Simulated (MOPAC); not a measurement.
**C4H10S2 (SMILES SCCCCS): AM1**

What is the vertical ionisation energy of C4H10S2 at AM1? 

Program for the calculation: MOPAC 23.2.5.

9 further runs of the same task are left out: 1 that didn't finish, 8 set aside as unsound or not needed.

**1. Starting point**

C4H10S2: 16 atoms, total charge 0, spin state singlet. As SMILES, `SCCCCS`. Geometry: optimised at AM1. This is one conformer, not always the lowest.

Bond lengths: S1–C2 1.767 Å, C2–C3 1.507 Å, C3–C4 1.516 Å, C4–C5 1.507 Å, C5–S6 1.769 Å, S1–H7 1.322 Å, C2–H8 1.117 Å, C2–H9 1.120 Å, C3–H10 1.125 Å, C3–H11 1.123 Å, C4–H12 1.124 Å, C4–H13 1.123 Å, C5–H14 1.118 Å, C5–H15 1.120 Å, S6–H16 1.321 Å. Some angles: S1–C2–C3 113.2°, C2–C3–C4 112.2°, C3–C4–C5 113.3°, C4–C5–S6 114.9°, S1–C2–H8 110.1°, S1–C2–H9 104.4°, C3–C2–H8 110.3°, C3–C2–H9 110.6°, C2–S1–H7 99.7°, C2–C3–H10 109.9°.

**2. Vibrational wavenumbers at AM1**

Input file c4h10s2.mop:

```
AM1 FORCE THERMO(200,600,200) THREADS=1 AUX(PRECISION=6)
1,4-butanedithiol

S -1.219938 1 -2.952864 1 0.419040 1
C -0.286026 1 -1.494584 1 0.770853 1
C 0.112072 1 -0.732099 1 -0.466261 1
C 0.970394 1 0.475273 1 -0.143813 1
C 0.176733 1 1.652801 1 0.362046 1
S -0.937177 1 2.361865 1 -0.815875 1
H -2.234185 1 -2.415101 1 -0.235706 1
H -0.855235 1 -0.832163 1 1.467317 1
H 0.619920 1 -1.867742 1 1.312775 1
H -0.806374 1 -0.389689 1 -1.017483 1
H 0.683434 1 -1.412947 1 -1.152352 1
H 1.735016 1 0.194851 1 0.630508 1
H 1.533464 1 0.777142 1 -1.067513 1
H 0.876988 1 2.439414 1 0.736291 1
H -0.483932 1 1.345938 1 1.212547 1
H -0.080487 1 2.678176 1 -1.770620 1
```

The run is started by

```
mopac c4h10s2.mop
```

c4h10s2.out:

```text
MOPAC v23.2.5
AM1 CALCULATION RESULTS

 *  AM1        - The AM1 Hamiltonian to be used
 *  FORCE      - FORCE CALCULATION SPECIFIED
 *  THREADS=1  - MULTI-THREADING NOT USED
 *  AUX        - OUTPUT AUXILIARY INFORMATION
 *  THERMO     - THERMODYNAMIC QUANTITIES TO BE CALCULATED
AM1 FORCE THERMO(200,600,200) THREADS=1 AUX(PRECISION=6)
 1,4-butanedithiol

   ATOM   CHEMICAL          X               Y               Z
  NUMBER   SYMBOL      (ANGSTROMS)     (ANGSTROMS)     (ANGSTROMS)

     1       S         -1.21993800  *  -2.95286400  *   0.41904000  *
     2       C         -0.28602600  *  -1.49458400  *   0.77085300  *
     3       C          0.11207200  *  -0.73209900  *  -0.46626100  *
[... 12 lines of this table left out ...]
    16       H         -0.08048700  *   2.67817600  *  -1.77062000  *

          CARTESIAN COORDINATES

    NO.       ATOM           X           Y           Z

     1         S         -1.2199     -2.9529      0.4190
     2         C         -0.2860     -1.4946      0.7709
     3         C          0.1121     -0.7321     -0.4663
[... 12 lines of this table left out ...]
    16         H         -0.0805      2.6782     -1.7706

           Empirical Formula: C4 H10 S2  =    16 atoms

      MOLECULAR POINT GROUP   :   C1

      RHF CALCULATION, NO. OF DOUBLY OCCUPIED LEVELS = 19

          HEAT OF FORMATION =     -17.218654 KCALS/MOLE

          CARTESIAN COORDINATE DERIVATIVES

   NUMBER  ATOM         X            Y            Z

     1       S     -0.017878     0.010660     0.015240
     2       C      0.044979    -0.016357    -0.010372
     3       C     -0.031507     0.026792    -0.007678
[... 12 lines of this table left out ...]
    16       H     -0.000329     0.007954     0.000260

 DIPOLE           X         Y         Z       TOTAL
 POINT-CHG.     0.463    -0.131    -0.424     0.641
 HYBRID         1.556     0.664    -0.347     1.727
 SUM            2.018     0.533    -0.770     2.225

          GRADIENT NORM =   0.11147

          MOLECULAR WEIGHT =  122.24

          ROTATIONAL CONSTANTS IN CM(-1)

          A =    0.17023083   B =    0.02782088   C =    0.02576729

           PRINCIPAL MOMENTS OF INERTIA IN UNITS OF 10**(-40)*GRAM-CM**2

          A =      164.4400   B =     1006.1777   C =     1086.3676

          ORIENTATION OF MOLECULE IN FORCE CALCULATION

    NO.       ATOM         X         Y         Z

     1          S      -2.6113   -1.0570   -0.8109
     2          C      -0.8443   -1.0570   -0.8109
     3          C      -0.2509    0.3280   -0.8109
[... 12 lines of this table left out ...]
    16          H       2.2020    2.2644    1.0871

    FIRST DERIVATIVES WILL BE USED IN THE CALCULATION OF SECOND DERIVATIVES

          ESTIMATED TIME TO COMPLETE CALCULATION =        1.12 SECONDS

    FOR POINT-GROUP C1   THERE ARE   1 UNIQUE SYMMETRY FUNCTIONS.

 STEP:   1 TIME =     0.01 SECS, INTEGRAL =      0.01 TIME LEFT: 172799.98
 STEP:   2 TIME =     0.01 SECS, INTEGRAL =      0.02 TIME LEFT: 172799.97
 STEP:   3 TIME =     0.01 SECS, INTEGRAL =      0.03 TIME LEFT: 172799.96
 STEP:   4 TIME =     0.01 SECS, INTEGRAL =      0.04 TIME LEFT: 172799.95
 STEP:   5 TIME =     0.01 SECS, INTEGRAL =      0.04 TIME LEFT: 172799.95
 STEP:   6 TIME =     0.01 SECS, INTEGRAL =      0.05 TIME LEFT: 172799.94
 STEP:   7 TIME =     0.00 SECS, INTEGRAL =      0.05 TIME LEFT: 172799.93
 STEP:   8 TIME =     0.01 SECS, INTEGRAL =      0.06 TIME LEFT: 172799.93
 STEP:   9 TIME =     0.01 SECS, INTEGRAL =      0.07 TIME LEFT: 172799.92
 STEP:  10 TIME =     0.00 SECS, INTEGRAL =      0.07 TIME LEFT: 172799.91
 STEP:  11 TIME =     0.01 SECS, INTEGRAL =      0.08 TIME LEFT: 172799.91
 STEP:  12 TIME =     0.01 SECS, INTEGRAL =      0.09 TIME LEFT: 172799.90
 STEP:  13 TIME =     0.01 SECS, INTEGRAL =      0.10 TIME LEFT: 172799.89
 STEP:  14 TIME =     0.01 SECS, INTEGRAL =      0.11 TIME LEFT: 172799.88
 STEP:  15 TIME =     0.01 SECS, INTEGRAL =      0.11 TIME LEFT: 172799.88
 STEP:  16 TIME =     0.01 SECS, INTEGRAL =      0.12 TIME LEFT: 172799.87
 STEP:  17 TIME =     0.01 SECS, INTEGRAL =      0.13 TIME LEFT: 172799.86
 STEP:  18 TIME =     0.01 SECS, INTEGRAL =      0.14 TIME LEFT: 172799.85
 STEP:  19 TIME =     0.00 SECS, INTEGRAL =      0.14 TIME LEFT: 172799.85
 STEP:  20 TIME =     0.01 SECS, INTEGRAL =      0.15 TIME LEFT: 172799.84
 STEP:  21 TIME =     0.01 SECS, INTEGRAL =      0.16 TIME LEFT: 172799.83
 STEP:  22 TIME =     0.01 SECS, INTEGRAL =      0.16 TIME LEFT: 172799.82
 STEP:  23 TIME =     0.00 SECS, INTEGRAL =      0.17 TIME LEFT: 172799.82
 STEP:  24 TIME =     0.00 SECS, INTEGRAL =      0.17 TIME LEFT: 172799.82
 STEP:  25 TIME =     0.00 SECS, INTEGRAL =      0.18 TIME LEFT: 172799.81
 STEP:  26 TIME =     0.01 SECS, INTEGRAL =      0.18 TIME LEFT: 172799.80
 STEP:  27 TIME =     0.01 SECS, INTEGRAL =      0.19 TIME LEFT: 172799.80
 STEP:  28 TIME =     0.01 SECS, INTEGRAL =      0.20 TIME LEFT: 172799.79
 STEP:  29 TIME =     0.01 SECS, INTEGRAL =      0.21 TIME LEFT: 172799.78
 STEP:  30 TIME =     0.01 SECS, INTEGRAL =      0.21 TIME LEFT: 172799.77
 STEP:  31 TIME =     0.01 SECS, INTEGRAL =      0.22 TIME LEFT: 172799.77
 STEP:  32 TIME =     0.01 SECS, INTEGRAL =      0.23 TIME LEFT: 172799.76
 STEP:  33 TIME =     0.01 SECS, INTEGRAL =      0.24 TIME LEFT: 172799.75
 STEP:  34 TIME =     0.01 SECS, INTEGRAL =      0.25 TIME LEFT: 172799.74
 STEP:  35 TIME =     0.01 SECS, INTEGRAL =      0.25 TIME LEFT: 172799.73
 STEP:  36 TIME =     0.01 SECS, INTEGRAL =      0.26 TIME LEFT: 172799.73
 STEP:  37 TIME =     0.01 SECS, INTEGRAL =      0.27 TIME LEFT: 172799.72
 STEP:  38 TIME =     0.00 SECS, INTEGRAL =      0.27 TIME LEFT: 172799.71
 STEP:  39 TIME =     0.01 SECS, INTEGRAL =      0.28 TIME LEFT: 172799.71
[... 39 lines left out ...]
          HEAT OF FORMATION =     -17.218654 KCALS/MOLE
[... 65 lines left out ...]
           MASS-WEIGHTED COORDINATE ANALYSIS (NORMAL COORDINATES)
[... 65 lines left out ...]
 TRANSITION DIPOLE   0.2291         C  2 -- C  3         +14.4% (918.8%)      0.0%
[... 7 lines left out ...]
 TRANSITION DIPOLE   0.2174         C  2 -- C  3         +21.0% (999.0%)      0.0%
[... 7 lines left out ...]
 TRANSITION DIPOLE   0.1364         C  2 -- C  3         +14.0% (460.6%)      0.0%
[... 7 lines left out ...]
 TRANSITION DIPOLE   0.5180         C  2 -- C  3         +18.9% (159.6%)      0.0%
[... 7 lines left out ...]
 TRANSITION DIPOLE   0.5308         S  1 -- C  2         +20.3% (124.8%)      0.6%
[... 7 lines left out ...]
 TRANSITION DIPOLE   0.1764         C  2 -- C  3         +13.1% (241.1%)      0.0%
[... 7 lines left out ...]
 TRANSITION DIPOLE   0.1812         C  2 -- C  3         +11.8% (190.1%)      0.2%
[... 7 lines left out ...]
 TRANSITION DIPOLE   0.1432         C  4 -- H 13         +16.6% (158.8%)     40.0%
[... 7 lines left out ...]
 TRANSITION DIPOLE   0.0975         C  4 -- C  5         +16.2% (137.6%)      0.1%
[... 7 lines left out ...]
 TRANSITION DIPOLE   0.5122         C  4 -- C  5         +17.2% ( 82.2%)      3.4%
[... 7 lines left out ...]
 TRANSITION DIPOLE   0.3230         C  2 -- H  9         +22.4% ( 81.4%)     29.4%
[... 7 lines left out ...]
 TRANSITION DIPOLE   0.3664         C  2 -- H  9         +19.8% ( 82.1%)      1.1%
[... 7 lines left out ...]
 TRANSITION DIPOLE   0.1533         C  5 -- H 14         +19.8% ( 73.9%)     43.4%
[... 7 lines left out ...]
 TRANSITION DIPOLE   0.3870         C  3 -- H 10         +11.0% ( 49.2%)      9.0%
[... 7 lines left out ...]
 TRANSITION DIPOLE   0.2670         C  4 -- H 13         +14.0% ( 58.4%)     16.3%
[... 7 lines left out ...]
 TRANSITION DIPOLE   0.1672         C  4 -- C  5         +10.1% ( 46.6%)     40.5%
[... 7 lines left out ...]
 TRANSITION DIPOLE   0.2491         C  4 -- C  5          +9.8% ( 43.6%)      1.6%
[... 7 lines left out ...]
 TRANSITION DIPOLE   0.1311         C  3 -- C  4         +10.6% ( 40.5%)     89.9%
[... 7 lines left out ...]
 TRANSITION DIPOLE   0.1743         C  2 -- H  8         +13.6% ( 42.5%)      1.0%
[... 7 lines left out ...]
 TRANSITION DIPOLE   0.1779         C  4 -- H 12         +19.5% ( 54.1%)      7.4%
[... 7 lines left out ...]
 TRANSITION DIPOLE   0.0552         C  2 -- H  9         +14.6% ( 46.6%)      7.8%
[... 7 lines left out ...]
 TRANSITION DIPOLE   0.0987         C  3 -- C  4         +13.9% ( 43.9%)     56.9%
[... 7 lines left out ...]
 TRANSITION DIPOLE   0.0914         C  4 -- H 12         +13.4% ( 48.5%)      4.9%
[... 7 lines left out ...]
 TRANSITION DIPOLE   0.1894         C  2 -- H  9         +23.7% ( 51.0%)      0.8%
[... 7 lines left out ...]
 TRANSITION DIPOLE   0.0772         C  2 -- H  9         +11.4% ( 36.6%)      0.6%
[... 7 lines left out ...]
 TRANSITION DIPOLE   0.3507         C  5 -- H 15         +25.5% ( 61.8%)      0.4%
[... 7 lines left out ...]
 TRANSITION DIPOLE   0.1893         C  2 -- H  9         +20.4% ( 44.9%)      2.5%
[... 7 lines left out ...]
 TRANSITION DIPOLE   0.2743         C  5 -- H 15         +28.8% ( 52.3%)      3.6%
[... 7 lines left out ...]
 TRANSITION DIPOLE   0.1228         C  3 -- H 10         +15.3% ( 45.2%)      2.6%
[... 7 lines left out ...]
 TRANSITION DIPOLE   0.1038         C  4 -- H 12         +17.9% ( 46.7%)      4.1%
[... 5 lines left out ...]
 VIBRATION         31   31A           ATOM PAIR      ENERGY CONTRIBUTION    RADIAL
 FREQUENCY          1401.19         C  3 -- H 10         +19.2% ( 50.4%)      2.4%
 TRANSITION DIPOLE   0.1474         C  3 -- H 11         +16.7% ( 47.0%)      6.6%
 TRAVEL (Ang.)       0.3050         C  4 -- H 13         +14.8% ( 44.2%)      4.2%
 REDUCED MASS        0.5173         C  4 -- H 12         +14.6% ( 44.0%)      1.1%
 EFFECTIVE MASS      3.8499         C  3 -- C  4         +12.8% ( 41.1%)      6.3%
 FORCE CONSTANT      0.5983

 VIBRATION         32   32A           ATOM PAIR      ENERGY CONTRIBUTION    RADIAL
 FREQUENCY          1415.50         C  3 -- C  4         +23.2% ( 74.5%)     86.6%
 TRANSITION DIPOLE   0.1968         C  4 -- H 12         +16.9% ( 63.7%)      0.1%
 TRAVEL (Ang.)       0.1299         C  4 -- C  5         +14.5% ( 58.9%)     61.3%
 REDUCED MASS        2.8226         C  4 -- H 13         +14.2% ( 58.3%)      0.9%
 EFFECTIVE MASS      8.7756
 FORCE CONSTANT      3.3322

 VIBRATION         33   33A           ATOM PAIR      ENERGY CONTRIBUTION    RADIAL
 FREQUENCY          2041.12         S  1 -- H  7         +98.1% ( 99.1%)     99.9%
 TRANSITION DIPOLE   0.6318         S  6 -- H 16          +1.8% ( 13.4%)     99.9%
 TRAVEL (Ang.)       0.1872         S  1 -- C  2          +0.1% (  3.3%)      1.8%
 REDUCED MASS        0.9423
 EFFECTIVE MASS      1.3059
 FORCE CONSTANT      2.3129

 VIBRATION         34   34A           ATOM PAIR      ENERGY CONTRIBUTION    RADIAL
 FREQUENCY          2042.82         S  6 -- H 16         +98.1% ( 99.1%)     99.9%
 TRANSITION DIPOLE   0.6421         S  1 -- H  7          +1.8% ( 13.4%)     99.9%
 TRAVEL (Ang.)       0.1872         C  5 -- S  6          +0.1% (  3.3%)      1.8%
 REDUCED MASS        0.9423
 EFFECTIVE MASS      1.3062
 FORCE CONSTANT      2.3168

 VIBRATION         35   35A           ATOM PAIR      ENERGY CONTRIBUTION    RADIAL
 FREQUENCY          3001.40         C  3 -- H 10         +50.4% ( 73.5%)     98.7%
 TRANSITION DIPOLE   0.0987         C  3 -- H 11         +26.3% ( 53.1%)     95.6%
 TRAVEL (Ang.)       0.2524         C  4 -- H 12          +8.5% ( 30.1%)     98.7%
 REDUCED MASS        0.3528         C  2 -- H  9          +5.2% ( 23.7%)     97.9%
 EFFECTIVE MASS      1.4694
 FORCE CONSTANT      1.8724

 VIBRATION         36   36A           ATOM PAIR      ENERGY CONTRIBUTION    RADIAL
 FREQUENCY          3009.70         C  4 -- H 13         +43.3% ( 68.0%)     97.6%
 TRANSITION DIPOLE   0.1044         C  4 -- H 12         +39.4% ( 64.9%)     97.4%
 TRAVEL (Ang.)       0.2466         C  3 -- H 11          +6.3% ( 26.0%)     97.9%
 REDUCED MASS        0.3684         C  3 -- H 10          +3.8% ( 20.2%)     97.0%
 EFFECTIVE MASS      1.4825
 FORCE CONSTANT      1.9659

 VIBRATION         37   37A           ATOM PAIR      ENERGY CONTRIBUTION    RADIAL
 FREQUENCY          3031.79         C  5 -- H 15         +49.5% ( 72.7%)     97.8%
 TRANSITION DIPOLE   0.3330         C  5 -- H 14         +42.9% ( 67.7%)     96.9%
 TRAVEL (Ang.)       0.2209         C  4 -- H 12          +4.2% ( 21.2%)     99.8%
 REDUCED MASS        0.4557         C  4 -- C  5          +1.0% ( 10.1%)      0.5%
 EFFECTIVE MASS      1.4914
 FORCE CONSTANT      2.4678

 VIBRATION         38   38A           ATOM PAIR      ENERGY CONTRIBUTION    RADIAL
 FREQUENCY          3037.23         C  2 -- H  9         +45.0% ( 69.2%)     97.7%
 TRANSITION DIPOLE   0.3586         C  2 -- H  8         +40.6% ( 65.7%)     97.0%
 TRAVEL (Ang.)       0.2365         C  3 -- H 10          +7.7% ( 28.6%)     99.0%
 REDUCED MASS        0.3970         C  3 -- H 11          +3.1% ( 18.3%)     93.9%
 EFFECTIVE MASS      1.5023
 FORCE CONSTANT      2.1580

 VIBRATION         39   39A           ATOM PAIR      ENERGY CONTRIBUTION    RADIAL
 FREQUENCY          3075.46         C  3 -- H 11         +53.6% ( 72.4%)     98.7%
 TRANSITION DIPOLE   0.0968         C  3 -- H 10         +24.8% ( 49.3%)     93.5%
 TRAVEL (Ang.)       0.2498         C  4 -- H 13          +8.0% ( 27.9%)     99.3%
 REDUCED MASS        0.3513         C  2 -- H  9          +5.5% ( 23.3%)     98.7%
 EFFECTIVE MASS      1.2402
 FORCE CONSTANT      1.9577

 VIBRATION         40   40A           ATOM PAIR      ENERGY CONTRIBUTION    RADIAL
 FREQUENCY          3083.47         C  4 -- H 12         +42.7% ( 64.5%)     97.1%
 TRANSITION DIPOLE   0.1264         C  4 -- H 13         +40.5% ( 62.7%)     96.8%
 TRAVEL (Ang.)       0.2501         C  3 -- H 10          +6.0% ( 24.1%)     97.5%
 REDUCED MASS        0.3496         C  5 -- H 14          +4.2% ( 20.3%)     99.8%
 EFFECTIVE MASS      1.2526
 FORCE CONSTANT      1.9582

 VIBRATION         41   41A           ATOM PAIR      ENERGY CONTRIBUTION    RADIAL
 FREQUENCY          3100.95         C  5 -- H 14         +50.0% ( 69.6%)     97.4%
 TRANSITION DIPOLE   0.2498         C  5 -- H 15         +45.2% ( 66.2%)     96.7%
 TRAVEL (Ang.)       0.2204         C  4 -- H 13          +3.0% ( 17.2%)     98.5%
 REDUCED MASS        0.4478         C  4 -- H 12          +0.6% (  7.6%)     78.0%
 EFFECTIVE MASS      1.2432
 FORCE CONSTANT      2.5371

 VIBRATION         42   42A           ATOM PAIR      ENERGY CONTRIBUTION    RADIAL
 FREQUENCY          3104.42         C  2 -- H  8         +47.8% ( 68.0%)     97.5%
 TRANSITION DIPOLE   0.2537         C  2 -- H  9         +40.2% ( 62.4%)     96.3%
 TRAVEL (Ang.)       0.2362         C  3 -- H 11          +6.5% ( 25.0%)     97.0%
 REDUCED MASS        0.3893         C  3 -- H 10          +4.2% ( 20.1%)     93.3%
 EFFECTIVE MASS      1.2507
 FORCE CONSTANT      2.2108

      SYMMETRY NUMBER FOR POINT-GROUP C1  =  1

          SYSTEM IS A GROUND STATE

 1,4-butanedithiol

          MOLECULE IS NOT LINEAR

          THERE ARE 42 GENUINE VIBRATIONS IN THIS SYSTEM
          THIS THERMODYNAMICS CALCULATION IS LIMITED TO
          MOLECULES WHICH HAVE NO INTERNAL ROTATIONS

                    CALCULATED THERMODYNAMIC PROPERTIES
                                          *
   TEMP. (K)   PARTITION FUNCTION   H.O.F.    ENTHALPY  HEAT CAPACITY ENTROPY
                                   KCAL/MOL   CAL/MOLE    CAL/K/MOL  CAL/K/MOL

 298.00  VIB.     0.6815D+03                  3767.7836    23.3736    25.6086
         ROT.     0.4783D+06                   888.2803     2.9808    28.9693
         INT.     0.3259D+09                  4656.0639    26.3544    54.5779
[... 19 lines of this table left out ...]
         TOT.                       -4.371   18984.4767    52.3947   123.7969

   *: NOTE: HEATS OF FORMATION ARE RELATIVE TO THE
            ELEMENTS IN THEIR STANDARD STATE AT 298K
              (=  Standard Enthalpy of Formation).

            Hvib:  Zero-point energy is not included.
                   frequencies of less than zero cm-1 are not included.
            Hrot = (3/2)RT
            Htra = (3/2)RT + pV = (5/2)RT

            Heat capacity is Cp, not Cv

           FORCE CONSTANT IN CARTESIAN COORDINATES (Millidynes/A)

    ATOM   CHEMICAL       X               Y               Z
   NUMBER   SYMBOL  FORCE CONSTANT  FORCE CONSTANT  FORCE CONSTANT

      1       S        3.767956        1.078558        2.267931
      2       C        5.716365        8.311645        7.874323
      3       C        8.740151        8.740470        8.322777
[... 12 lines of this table left out ...]
     16       H        0.397498        1.733824        0.763852

 *                    *
 * JOB ENDED NORMALLY *
 *                    *

 TOTAL JOB TIME:             0.45 SECONDS

 == MOPAC DONE ==
```

Wall time 0.48 s (1 thread of Arm Neoverse N1, shared host).

(Continued in part 2 of 2.)
